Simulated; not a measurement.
Molecule: AlH, charge 0, multiplicity 1. 
Coordinates optimised at B3LYP-D3(BJ)/def2-TZVP:
SMILES: [AlH]
```xyz
2

Al     0.0000     0.0000    -0.1187
H      0.0000     0.0000     1.5432
```
Charge 0, spin multiplicity 1.

Basis-set convergence of Hartree-Fock and CCSD(T) correlation energies (hartree) with the program. Valence correlation only, unless marked. No spin-orbit coupling. No relativistic terms.

The Hartree-Fock reference is unstable (checked in the largest basis), which strains HF and MP2. 

```tsv
basis	functions	E(HF)	E(corr, CCSD(T))
def2-SVP	23	-242.37287	-0.07137
def2-TZVPP	56	-242.45782	-0.08365
def2-QZVPP	100	-242.46432	-0.08654
```

Extrapolating the two largest sets (X = 3 and 4) as X^-3: E(corr) = (64·(-0.08654) - 27·(-0.08365))/37 = -0.0886 Eh, an estimate of the basis-set limit. The largest set recovers 97.6 % of it, the smallest 80.5 %.
